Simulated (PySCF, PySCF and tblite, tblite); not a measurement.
# 2-methylpyrrolidine (C₅H₁₁N): a scan of pseudorotation, part 2 of 4

PySCF and tblite. Atoms count from 0. The steps go on from the part before.

## Step 8: Shieldings, coordinate held at 287.9: PBE0/pcSseg-1

Job settings and geometry (Å):

```
{"job": {"kind": "nmr", "xc": "PBE0", "basis": "pcSseg-1", "every": 2, "pop": false}, "charge": 0, "multiplicity": 1}
C      2.098613     0.063824     0.327282
C      0.722576     0.199421    -0.301232
C     -0.120882    -1.084948    -0.250674
C     -1.535220    -0.551202    -0.469615
C     -1.490346     0.874348     0.128874
N     -0.087239     1.212794     0.370243
H      2.600709     1.027877     0.336588
H      2.014938    -0.295200     1.352237
H      2.703801    -0.641019    -0.237352
H      0.827922     0.514052    -1.348179
H      0.177632    -1.813696    -1.001505
H     -0.029826    -1.543008     0.736906
H     -1.757477    -0.503811    -1.535499
H     -2.292250    -1.169435     0.010366
H     -2.068595     0.945648     1.052025
H     -1.903730     1.598062    -0.580868
H      0.110156     1.177397     1.365589
```

The program printed:

```text
coarse grid: 13312 points
cycle   1  E = -251.4829051903  dE =  6.257e-01  |g| = 4.064e-01  |ddm| = 3.484e+00
cycle   2  E = -251.4772642070  dE =  5.641e-03  |g| = 4.512e-01  |ddm| = 8.421e-01
cycle   3  E = -251.5268621745  dE = -4.960e-02  |g| = 5.206e-02  |ddm| = 4.577e-01
cycle   4  E = -251.5273110575  dE = -4.489e-04  |g| = 2.080e-02  |ddm| = 5.624e-02
cycle   5  E = -251.5274002519  dE = -8.919e-05  |g| = 5.725e-03  |ddm| = 2.264e-02
cycle   6  E = -251.5274069751  dE = -6.723e-06  |g| = 1.210e-03  |ddm| = 5.866e-03
final grid: 126128 points
cycle   7  E = -251.5624928476  dE = -4.171e-05  |g| = 9.066e-03  |ddm| = 3.269e-02
cycle   8  E = -251.5624839574  dE =  8.890e-06  |g| = 1.097e-02  |ddm| = 1.787e-02
cycle   9  E = -251.5625141811  dE = -3.022e-05  |g| = 5.480e-04  |ddm| = 9.919e-03
cycle  10  E = -251.5625142382  dE = -5.708e-08  |g| = 2.032e-04  |ddm| = 5.805e-04
cycle  11  E = -251.5625142473  dE = -9.165e-09  |g| = 4.430e-05  |ddm| = 1.941e-04
cycle  12  E = -251.5625142477  dE = -3.473e-10  |g| = 1.817e-05  |ddm| = 5.360e-05
converged SCF energy = -251.5625142477

GIAO shielding tensors (ppm)
atom      isotropic    diamagn.    paramagn.     s11        s22        s33       span
  0 C      165.392     246.098     -80.705    146.653    160.526    188.998     42.344
  1 C      126.663     245.896    -119.233     92.164    135.750    152.075     59.911
  2 C      146.552     248.892    -102.340    125.415    142.487    171.754     46.339
  3 C      157.057     249.659     -92.602    124.548    171.430    175.193     50.645
  4 C      136.771     243.886    -107.116     92.970    143.027    174.315     81.345
  5 N      198.785     321.504    -122.719    137.301    220.703    238.351    101.050
  6 H       30.065      28.786       1.279     25.498     27.497     37.201     11.703
  7 H       31.208      30.389       0.818     27.608     29.562     36.452      8.844
  8 H       30.305      28.984       1.320     25.772     27.863     37.279     11.507
  9 H       28.891      31.790      -2.898     25.598     26.301     34.775      9.177
 10 H       29.997      31.342      -1.345     25.731     27.994     36.265     10.534
 11 H       31.040      32.213      -1.173     26.321     30.325     36.474     10.154
 12 H       29.959      30.876      -0.917     24.985     27.729     37.163     12.178
 13 H       29.862      30.213      -0.351     25.438     27.245     36.903     11.464
 14 H       28.623      29.797      -1.174     23.627     27.058     35.185     11.557
 15 H       28.376      29.011      -0.635     22.456     27.176     35.495     13.039
 16 H       31.421      34.843      -3.422     22.826     31.503     39.934     17.108
```

Run time: 21 s. Hardware: 1 thread of Intel Xeon Platinum 8488C, shared host; peak memory 0.81 GiB.

In short: HOMO -6.31 eV, LUMO 1.34 eV; dipole 1.27 D.

## Step 9: Shieldings, coordinate held at 35.9: PBE0/pcSseg-1

Job settings and geometry (Å):

```
{"job": {"kind": "nmr", "xc": "PBE0", "basis": "pcSseg-1", "every": 2, "pop": false}, "charge": 0, "multiplicity": 1}
C      1.752254     0.018140     0.708265
C      0.808882     0.162766    -0.491457
C     -0.102202    -1.070809    -0.650506
C     -1.518715    -0.581482    -0.308358
C     -1.291372     0.786350     0.334006
N     -0.125021     1.273781    -0.375521
H      2.363437     0.912248     0.820257
H      1.185419    -0.133919     1.624726
H      2.414283    -0.832555     0.565680
H      1.415238     0.327976    -1.390618
H     -0.058944    -1.463575    -1.664191
H      0.214527    -1.860805     0.029732
H     -2.104680    -0.462607    -1.218658
H     -2.046143    -1.263817     0.355720
H     -1.129737     0.677109     1.420057
H     -2.129562     1.469203     0.180340
H      0.294754     2.083281     0.067750
```

The program printed:

```text
coarse grid: 13312 points
cycle   1  E = -251.4791655958  dE =  6.378e-01  |g| = 4.147e-01  |ddm| = 3.507e+00
cycle   2  E = -251.4682786040  dE =  1.089e-02  |g| = 4.822e-01  |ddm| = 8.719e-01
cycle   3  E = -251.5246410253  dE = -5.636e-02  |g| = 5.200e-02  |ddm| = 4.809e-01
cycle   4  E = -251.5250916325  dE = -4.506e-04  |g| = 2.062e-02  |ddm| = 5.596e-02
cycle   5  E = -251.5251798701  dE = -8.824e-05  |g| = 5.917e-03  |ddm| = 2.111e-02
cycle   6  E = -251.5251871838  dE = -7.314e-06  |g| = 1.163e-03  |ddm| = 6.218e-03
final grid: 126128 points
cycle   7  E = -251.5616248893  dE = -4.403e-05  |g| = 9.556e-03  |ddm| = 3.287e-02
cycle   8  E = -251.5616133613  dE =  1.153e-05  |g| = 1.186e-02  |ddm| = 1.919e-02
cycle   9  E = -251.5616484349  dE = -3.507e-05  |g| = 5.803e-04  |ddm| = 1.071e-02
cycle  10  E = -251.5616484963  dE = -6.134e-08  |g| = 2.257e-04  |ddm| = 6.542e-04
cycle  11  E = -251.5616485070  dE = -1.077e-08  |g| = 5.658e-05  |ddm| = 2.069e-04
cycle  12  E = -251.5616485076  dE = -6.204e-10  |g| = 1.768e-05  |ddm| = 6.878e-05
converged SCF energy = -251.5616485076

GIAO shielding tensors (ppm)
atom      isotropic    diamagn.    paramagn.     s11        s22        s33       span
  0 C      162.646     248.763     -86.117    133.546    166.358    188.034     54.488
  1 C      131.452     244.238    -112.786    106.923    126.010    161.423     54.500
  2 C      153.584     248.183     -94.599    127.135    156.447    177.171     50.037
  3 C      158.932     246.847     -87.915    131.596    169.380    175.820     44.224
  4 C      139.141     246.215    -107.074    111.369    136.803    169.250     57.881
  5 N      197.554     320.928    -123.374    138.360    188.422    265.880    127.520
  6 H       31.025      30.328       0.697     26.562     28.375     38.139     11.577
  7 H       30.505      31.017      -0.512     26.222     30.144     35.148      8.926
  8 H       30.953      29.975       0.978     26.244     28.991     37.624     11.379
  9 H       28.075      30.960      -2.885     24.023     25.904     34.297     10.275
 10 H       29.564      30.443      -0.879     24.630     27.561     36.502     11.872
 11 H       30.575      31.288      -0.713     25.810     29.769     36.146     10.336
 12 H       29.872      29.530       0.343     24.368     27.593     37.656     13.289
 13 H       30.023      29.556       0.466     25.709     27.303     37.056     11.348
 14 H       28.599      30.667      -2.068     23.906     26.892     34.998     11.091
 15 H       28.594      29.065      -0.471     24.028     26.112     35.641     11.613
 16 H       31.583      33.668      -2.085     23.128     30.227     41.395     18.267
```

Wall time 19 s (1 thread of Intel Xeon Platinum 8488C, shared host); peak memory 0.75 GiB.

This run: HOMO -6.15 eV, LUMO 1.33 eV; dipole 0.95 D.

## Step 10: Shieldings, coordinate held at 108: PBE0/pcSseg-1

Job settings and geometry (Å):

```
{"job": {"kind": "nmr", "xc": "PBE0", "basis": "pcSseg-1", "every": 2, "pop": false}, "charge": 0, "multiplicity": 1}
C      1.642375    -0.136751     0.791062
C      0.853487     0.176706    -0.485728
C     -0.115373    -0.946960    -0.859272
C     -1.340555    -0.648708     0.005144
C     -1.339184     0.882948     0.119723
N     -0.033143     1.323377    -0.366147
H      2.269624     0.711574     1.059822
H      0.969633    -0.344477     1.619958
H      2.283986    -1.001201     0.637752
H      1.567090     0.376692    -1.295028
H     -0.375891    -0.862344    -1.913997
H      0.301490    -1.935052    -0.674532
H     -2.259188    -1.024585    -0.440614
H     -1.230472    -1.106718     0.988716
H     -1.540151     1.201294     1.149702
H     -2.108496     1.328382    -0.521456
H      0.366374     2.057964     0.204540
```

The program printed:

```text
coarse grid: 13312 points
cycle   1  E = -251.4792465074  dE =  6.389e-01  |g| = 4.154e-01  |ddm| = 3.483e+00
cycle   2  E = -251.4686916392  dE =  1.055e-02  |g| = 4.818e-01  |ddm| = 8.521e-01
cycle   3  E = -251.5247814437  dE = -5.609e-02  |g| = 5.164e-02  |ddm| = 4.665e-01
cycle   4  E = -251.5252329537  dE = -4.515e-04  |g| = 1.932e-02  |ddm| = 5.462e-02
cycle   5  E = -251.5253091374  dE = -7.618e-05  |g| = 6.197e-03  |ddm| = 2.052e-02
cycle   6  E = -251.5253172750  dE = -8.138e-06  |g| = 1.140e-03  |ddm| = 6.395e-03
final grid: 126128 points
cycle   7  E = -251.5609761460  dE = -4.553e-05  |g| = 9.476e-03  |ddm| = 3.534e-02
cycle   8  E = -251.5609645486  dE =  1.160e-05  |g| = 1.180e-02  |ddm| = 1.910e-02
cycle   9  E = -251.5609992248  dE = -3.468e-05  |g| = 5.456e-04  |ddm| = 1.066e-02
cycle  10  E = -251.5609992789  dE = -5.408e-08  |g| = 2.037e-04  |ddm| = 6.317e-04
cycle  11  E = -251.5609992877  dE = -8.780e-09  |g| = 5.484e-05  |ddm| = 1.910e-04
cycle  12  E = -251.5609992882  dE = -5.942e-10  |g| = 1.637e-05  |ddm| = 6.223e-05
converged SCF energy = -251.5609992882

GIAO shielding tensors (ppm)
atom      isotropic    diamagn.    paramagn.     s11        s22        s33       span
  0 C      162.862     248.804     -85.942    136.323    164.005    188.258     51.935
  1 C      129.112     244.872    -115.760    106.492    123.433    157.411     50.919
  2 C      152.338     247.595     -95.258    129.579    155.156    172.278     42.698
  3 C      161.714     248.372     -86.659    135.400    171.102    178.639     43.238
  4 C      139.734     243.438    -103.704    107.720    137.539    173.943     66.223
  5 N      206.286     321.444    -115.158    142.227    199.621    277.010    134.784
  6 H       30.973      30.447       0.526     26.837     28.671     37.411     10.575
  7 H       30.698      31.237      -0.540     26.463     30.572     35.059      8.596
  8 H       30.926      30.051       0.875     26.051     28.445     38.283     12.232
  9 H       28.140      30.862      -2.722     23.853     26.069     34.498     10.645
 10 H       29.733      30.692      -0.959     24.764     27.219     37.216     12.452
 11 H       30.304      31.020      -0.715     26.394     27.919     36.601     10.207
 12 H       29.957      29.565       0.393     25.550     26.958     37.364     11.814
 13 H       29.780      30.858      -1.078     26.205     26.982     36.153      9.948
 14 H       28.439      29.662      -1.223     24.140     26.500     34.677     10.537
 15 H       28.373      28.655      -0.282     22.536     26.659     35.925     13.389
 16 H       31.676      33.816      -2.140     22.648     31.010     41.370     18.722
```

It took 26 s on 1 thread of Intel Xeon Platinum 8488C, shared host; peak memory 0.83 GiB.

In short: HOMO -6.00 eV, LUMO 1.24 eV; dipole 1.08 D.

## Step 11: Shieldings, coordinate held at 180.1: PBE0/pcSseg-1

Job settings and geometry (Å):

```
{"job": {"kind": "nmr", "xc": "PBE0", "basis": "pcSseg-1", "every": 2, "pop": false}, "charge": 0, "multiplicity": 1}
C      1.910050    -0.146490     0.585734
C      0.791281     0.222107    -0.379773
C     -0.168689    -0.963810    -0.659905
C     -1.470943    -0.563991     0.031710
C     -1.419143     0.962254    -0.092047
N     -0.028299     1.324356     0.138940
H      2.526195     0.725205     0.795549
H      1.497441    -0.517763     1.523266
H      2.542091    -0.919206     0.154143
H      1.239448     0.563727    -1.321817
H     -0.334099    -1.068131    -1.731989
H      0.234722    -1.901289    -0.280871
H     -2.351423    -0.998854    -0.436595
H     -1.452525    -0.853928     1.084606
H     -2.080715     1.483132     0.599474
H     -1.679328     1.257286    -1.114291
H      0.133693     1.414188     1.137721
```

The program printed:

```text
coarse grid: 13312 points
cycle   1  E = -251.4813951627  dE =  6.283e-01  |g| = 4.074e-01  |ddm| = 3.474e+00
cycle   2  E = -251.4751258992  dE =  6.269e-03  |g| = 4.552e-01  |ddm| = 8.380e-01
cycle   3  E = -251.5255756118  dE = -5.045e-02  |g| = 5.176e-02  |ddm| = 4.544e-01
cycle   4  E = -251.5260240629  dE = -4.485e-04  |g| = 1.976e-02  |ddm| = 5.495e-02
cycle   5  E = -251.5261029691  dE = -7.891e-05  |g| = 6.277e-03  |ddm| = 2.233e-02
cycle   6  E = -251.5261112009  dE = -8.232e-06  |g| = 1.170e-03  |ddm| = 6.489e-03
final grid: 126128 points
cycle   7  E = -251.5617179359  dE = -3.933e-05  |g| = 9.236e-03  |ddm| = 2.979e-02
cycle   8  E = -251.5617081723  dE =  9.764e-06  |g| = 1.127e-02  |ddm| = 1.819e-02
cycle   9  E = -251.5617399989  dE = -3.183e-05  |g| = 5.343e-04  |ddm| = 1.005e-02
cycle  10  E = -251.5617400529  dE = -5.398e-08  |g| = 1.901e-04  |ddm| = 5.875e-04
cycle  11  E = -251.5617400609  dE = -8.057e-09  |g| = 4.101e-05  |ddm| = 1.676e-04
cycle  12  E = -251.5617400612  dE = -3.229e-10  |g| = 1.402e-05  |ddm| = 4.751e-05
converged SCF energy = -251.5617400612

GIAO shielding tensors (ppm)
atom      isotropic    diamagn.    paramagn.     s11        s22        s33       span
  0 C      161.791     247.818     -86.027    145.697    153.394    186.282     40.585
  1 C      130.399     244.717    -114.318     92.983    133.966    164.249     71.266
  2 C      150.382     249.751     -99.369    121.765    157.709    171.670     49.904
  3 C      155.998     248.553     -92.555    134.912    158.436    174.646     39.733
  4 C      132.653     245.787    -113.134     93.458    142.233    162.269     68.810
  5 N      195.313     321.891    -126.577    139.334    215.729    230.877     91.544
  6 H       30.374      29.406       0.968     25.799     27.996     37.327     11.528
  7 H       31.136      31.081       0.055     27.408     30.186     35.814      8.405
  8 H       30.455      29.481       0.974     25.919     27.792     37.653     11.734
  9 H       28.280      31.136      -2.855     24.481     25.760     34.600     10.119
 10 H       29.924      31.665      -1.741     25.030     27.911     36.832     11.803
 11 H       30.415      31.897      -1.482     26.064     29.123     36.058      9.994
 12 H       30.137      30.020       0.117     25.730     27.040     37.640     11.909
 13 H       30.537      31.216      -0.679     26.205     28.325     37.082     10.878
 14 H       28.623      29.414      -0.791     23.847     26.696     35.325     11.478
 15 H       29.060      29.842      -0.781     23.293     27.335     36.553     13.261
 16 H       31.582      34.696      -3.114     23.336     31.424     39.987     16.651
```

It took 19 s on 1 thread of Intel Xeon Platinum 8488C, shared host; peak memory 0.83 GiB.

In short: HOMO -6.33 eV, LUMO 1.36 eV; dipole 1.28 D.

## Step 12: Shieldings, coordinate held at 251.9: PBE0/pcSseg-1

Job settings and geometry (Å):

```
{"job": {"kind": "nmr", "xc": "PBE0", "basis": "pcSseg-1", "every": 2, "pop": false}, "charge": 0, "multiplicity": 1}
C      2.101016     0.067329     0.353708
C      0.723692     0.240857    -0.261782
C     -0.097842    -1.064068    -0.336108
C     -1.554778    -0.579788    -0.344830
C     -1.459195     0.922354     0.028336
N     -0.104604     1.172523     0.494294
H      2.603429     1.028894     0.416716
H      2.021068    -0.347731     1.357175
H      2.702643    -0.605646    -0.252297
H      0.823666     0.659755    -1.271375
H      0.151380    -1.652757    -1.216727
H      0.104272    -1.671193     0.548731
H     -2.011049    -0.703883    -1.325489
H     -2.158391    -1.126936     0.378734
H     -2.188966     1.220601     0.780381
H     -1.617692     1.536812    -0.863421
H     -0.031833     0.943067     1.482693
```

The program printed:

```text
coarse grid: 13312 points
cycle   1  E = -251.4842512107  dE =  6.235e-01  |g| = 4.046e-01  |ddm| = 3.504e+00
cycle   2  E = -251.4794868716  dE =  4.764e-03  |g| = 4.451e-01  |ddm| = 8.324e-01
cycle   3  E = -251.5279263177  dE = -4.844e-02  |g| = 5.170e-02  |ddm| = 4.531e-01
cycle   4  E = -251.5283707204  dE = -4.444e-04  |g| = 2.055e-02  |ddm| = 5.675e-02
cycle   5  E = -251.5284571493  dE = -8.643e-05  |g| = 5.859e-03  |ddm| = 2.257e-02
cycle   6  E = -251.5284641714  dE = -7.022e-06  |g| = 1.233e-03  |ddm| = 5.838e-03
final grid: 126128 points
cycle   7  E = -251.5632650333  dE = -4.179e-05  |g| = 9.195e-03  |ddm| = 3.315e-02
cycle   8  E = -251.5632562240  dE =  8.809e-06  |g| = 1.106e-02  |ddm| = 1.795e-02
cycle   9  E = -251.5632869820  dE = -3.076e-05  |g| = 5.363e-04  |ddm| = 9.812e-03
cycle  10  E = -251.5632870381  dE = -5.608e-08  |g| = 1.951e-04  |ddm| = 5.889e-04
cycle  11  E = -251.5632870468  dE = -8.718e-09  |g| = 3.543e-05  |ddm| = 1.715e-04
cycle  12  E = -251.5632870470  dE = -2.597e-10  |g| = 1.028e-05  |ddm| = 4.108e-05
converged SCF energy = -251.5632870470

GIAO shielding tensors (ppm)
atom      isotropic    diamagn.    paramagn.     s11        s22        s33       span
  0 C      165.339     245.659     -80.320    147.799    159.802    188.417     40.618
  1 C      126.183     246.664    -120.481     89.893    131.592    157.065     67.172
  2 C      148.496     249.205    -100.709    121.644    148.017    175.826     54.182
  3 C      158.098     249.572     -91.473    123.334    173.609    177.352     54.017
  4 C      135.155     245.268    -110.113     91.890    141.251    172.325     80.434
  5 N      187.355     321.041    -133.686    145.336    195.690    221.038     75.701
  6 H       29.992      28.650       1.342     25.419     27.370     37.187     11.768
  7 H       31.174      30.321       0.853     27.575     29.451     36.496      8.921
  8 H       30.331      28.962       1.370     25.780     27.992     37.223     11.443
  9 H       29.008      31.973      -2.965     26.008     26.260     34.757      8.749
 10 H       29.893      31.440      -1.547     25.327     28.092     36.259     10.932
 11 H       30.952      32.311      -1.360     25.814     30.485     36.557     10.743
 12 H       30.011      30.484      -0.472     24.986     27.714     37.334     12.348
 13 H       30.034      30.575      -0.541     25.096     27.915     37.092     11.995
 14 H       28.562      29.566      -1.004     23.652     26.971     35.063     11.411
 15 H       28.719      29.695      -0.976     22.644     27.559     35.955     13.312
 16 H       31.519      34.722      -3.203     23.847     31.182     39.528     15.682
```

Wall time 17 s (1 thread of Intel Xeon Platinum 8488C, shared host); peak memory 0.8 GiB.

In short: HOMO -6.48 eV, LUMO 1.33 eV; dipole 1.18 D.

## Step 13: Shieldings, coordinate held at 324: PBE0/pcSseg-1

Job settings and geometry (Å):

```
{"job": {"kind": "nmr", "xc": "PBE0", "basis": "pcSseg-1", "every": 2, "pop": false}, "charge": 0, "multiplicity": 1}
C      2.049661     0.050812     0.400199
C      0.737488     0.174948    -0.360088
C     -0.133836    -1.087773    -0.289412
C     -1.531523    -0.526624    -0.529255
C     -1.488743     0.801476     0.231814
N     -0.103808     1.264076     0.143488
H      2.612359     0.979117     0.334372
H      1.863349    -0.172134     1.450162
H      2.652500    -0.749857    -0.021344
H      0.957325     0.396982    -1.415201
H      0.157463    -1.838282    -1.021268
H     -0.069042    -1.527929     0.708334
H     -1.681258    -0.344439    -1.593867
H     -2.324337    -1.179754    -0.168926
H     -1.804936     0.647839     1.271979
H     -2.150017     1.551381    -0.212832
H      0.229777     1.591141     1.042094
```

The program printed:

```text
coarse grid: 13312 points
cycle   1  E = -251.4812891458  dE =  6.339e-01  |g| = 4.097e-01  |ddm| = 3.486e+00
cycle   2  E = -251.4736847757  dE =  7.604e-03  |g| = 4.639e-01  |ddm| = 8.476e-01
cycle   3  E = -251.5258408112  dE = -5.216e-02  |g| = 5.186e-02  |ddm| = 4.605e-01
cycle   4  E = -251.5262837605  dE = -4.429e-04  |g| = 2.104e-02  |ddm| = 5.503e-02
cycle   5  E = -251.5263759237  dE = -9.216e-05  |g| = 5.552e-03  |ddm| = 2.215e-02
cycle   6  E = -251.5263822841  dE = -6.360e-06  |g| = 1.133e-03  |ddm| = 5.821e-03
final grid: 126128 points
cycle   7  E = -251.5617371802  dE = -4.144e-05  |g| = 8.969e-03  |ddm| = 3.166e-02
cycle   8  E = -251.5617281012  dE =  9.079e-06  |g| = 1.091e-02  |ddm| = 1.748e-02
cycle   9  E = -251.5617580050  dE = -2.990e-05  |g| = 5.370e-04  |ddm| = 9.728e-03
cycle  10  E = -251.5617580593  dE = -5.430e-08  |g| = 2.043e-04  |ddm| = 5.765e-04
cycle  11  E = -251.5617580685  dE = -9.193e-09  |g| = 4.508e-05  |ddm| = 1.887e-04
cycle  12  E = -251.5617580688  dE = -3.629e-10  |g| = 1.694e-05  |ddm| = 5.341e-05
converged SCF energy = -251.5617580688

GIAO shielding tensors (ppm)
atom      isotropic    diamagn.    paramagn.     s11        s22        s33       span
  0 C      163.908     246.944     -83.036    144.826    159.090    187.809     42.982
  1 C      128.075     244.603    -116.528     97.286    131.537    155.402     58.116
  2 C      146.963     249.024    -102.061    126.660    146.905    167.323     40.663
  3 C      155.964     249.424     -93.460    128.428    166.978    172.484     44.056
  4 C      135.944     244.005    -108.061     99.953    138.653    169.225     69.272
  5 N      208.417     322.095    -113.678    131.573    235.728    257.951    126.378
  6 H       30.207      29.169       1.038     25.823     27.617     37.181     11.358
  7 H       31.215      30.621       0.594     27.702     29.686     36.258      8.556
  8 H       30.375      29.100       1.275     25.768     28.032     37.326     11.558
  9 H       28.367      31.375      -3.008     24.356     26.253     34.491     10.135
 10 H       30.010      31.104      -1.094     25.949     27.972     36.109     10.161
 11 H       30.751      32.003      -1.252     26.263     30.036     35.954      9.691
 12 H       29.803      30.716      -0.913     25.253     27.314     36.843     11.590
 13 H       29.876      29.955      -0.079     25.707     26.852     37.068     11.361
 14 H       28.541      30.235      -1.694     23.481     26.836     35.307     11.826
 15 H       28.341      28.567      -0.226     23.023     26.574     35.425     12.402
 16 H       31.646      34.658      -3.012     22.524     31.788     40.625     18.101
```

It took 18 s on 1 thread of Intel Xeon Platinum 8488C, shared host; peak memory 0.8 GiB.

Key values: HOMO -6.06 eV, LUMO 1.38 eV; dipole 1.24 D.

(Part 2 of 4 ends here.)
